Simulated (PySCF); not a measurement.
# BOF (fluoro(oxo)borane): PBE0/STO-3G

Aim: the vertical singlet–triplet gap of BOF (fluoro(oxo)borane) at PBE0/STO-3G, from 2 runs. The job is set up through a Python script.

Program for the calculation: PySCF 2.14.0.

11 further runs of the same task are left out: 5 that didn't finish, 6 set aside as unsound or not needed.

### Step 1. Starting point

The species is BOF (3 atoms), meant as a singlet with charge 0. SMILES: `O=BF`. The coordinates come from a PBE0-D4/def2-TZVP relaxation.

Bond lengths: O1–B2 1.206 Å, B2–F3 1.282 Å. Angles: O1–B2–F3 180.0°.

### Step 2. The energy at PBE0/STO-3G

File input.py:

```python
from pyscf import gto, dft

molecule = gto.Mole()
molecule.atom = '''
O      1.857790    -1.067884     0.906880
B      0.038361    -0.021921     0.018708
F     -1.896151     1.089994    -0.925588
'''
molecule.verbose = 3
molecule.max_memory = 1860
molecule.charge = 0
molecule.unit = 'bohr'
molecule.basis = 'sto-3g'
molecule.build()

mf = dft.RKS(molecule, xc='pbe0')
mf.conv_tol = 1e-10
mf.grids.level = 5
mf.kernel()
if not mf.converged:
    mf = mf.newton().run(mf.mo_coeff, mf.mo_occ)

energy = mf.e_tot
print('E = %.10f Eh' % energy)
```

On the command line:

```console
OMP_NUM_THREADS=1 python input.py
```

The log of the run:

```text
converged SCF energy = -197.01413777107
E = -197.0141377711 Eh
```

It took 2.5 s on 1 thread of Intel Xeon Platinum 8259CL at 2.50GHz (Skylake/Cascade Lake), shared host; peak memory 0.18 GiB.

### Step 3. The triplet, same level

File job.py:

```python
from pyscf import gto, dft

mol = gto.M(
    atom='''
O        0.983100      -0.565100       0.479900
B        0.020300      -0.011600       0.009900
F       -1.003400       0.576800      -0.489800
''',
    verbose=3,
    max_memory=1860,
    charge=0,
    basis='sto-3g',
    spin=2,
)

mf = dft.UKS(mol)
mf.xc = 'pbe0'
mf.conv_tol = 1e-10
mf.grids.level = 5
mf.kernel()
if not mf.converged:
    mf = mf.newton().run(mf.mo_coeff, mf.mo_occ)

energy = mf.e_tot
print(f'total energy: {energy:.8f} hartree')
```

On the command line:

```console
OMP_NUM_THREADS=1 python job.py
```

The log of the run:

```text
WARN: HOMO 0.103535639712474 >= LUMO -0.412897896346673

WARN: HOMO 0.0793673689918736 >= LUMO -0.0822101846172427

WARN: HOMO 0.0894313439455455 >= LUMO -0.110158105567824

WARN: HOMO 0.0878040694745746 >= LUMO -0.110854940089008

WARN: HOMO 0.0871291057839815 >= LUMO -0.105546209870853

WARN: HOMO 0.0882211626108883 >= LUMO -0.106315157870797

WARN: HOMO 0.0850033329072012 >= LUMO -0.102893926986366

WARN: HOMO 0.0895202361117059 >= LUMO -0.106719477121364

WARN: HOMO 0.0908442936359348 >= LUMO -0.107956596204809

WARN: HOMO 0.0901393090268761 >= LUMO -0.107379273917887

WARN: HOMO 0.0901543544742116 >= LUMO -0.107394939391969

WARN: HOMO 0.0901839334008511 >= LUMO -0.107421009824802

WARN: HOMO 0.0901855788423542 >= LUMO -0.107422346541649

WARN: HOMO 0.0901856654787934 >= LUMO -0.107422503802698

converged SCF energy = -196.692684781648  <S^2> = 2.0044581  2S+1 = 3.0029706
total energy: -196.69268478 hartree
```

Wall time 5.1 s (1 thread of Intel Xeon Platinum 8259CL at 2.50GHz (Skylake/Cascade Lake), shared host); peak memory 0.19 GiB.

### Step 4. Results

At PBE0/STO-3G:

```
                                        quantity          value
                           singlet: total energy  -197.01414 Eh
                          singlet: dipole moment         1.53 D
                            singlet: HOMO energy       -6.51 eV
                            singlet: LUMO energy        5.67 eV
                          singlet: HOMO–LUMO gap       12.18 eV
                           triplet: total energy  -196.69268 Eh
                          triplet: dipole moment         0.69 D
                                   triplet: ⟨S²⟩          2.004
vertical energy of the triplet above the singlet       8.747 eV
```

What this shows: At this shape the triplet lies 8.75 eV (202 kcal/mol) above the singlet. In a minimal basis such a difference can be off by several eV, whatever the method. Mulliken charges (singlet) run from -0.25 on O1 to +0.33 on B2; they depend strongly on the basis. Mulliken charges (triplet) run from -0.13 on O1 to +0.17 on B2; they depend strongly on the basis.
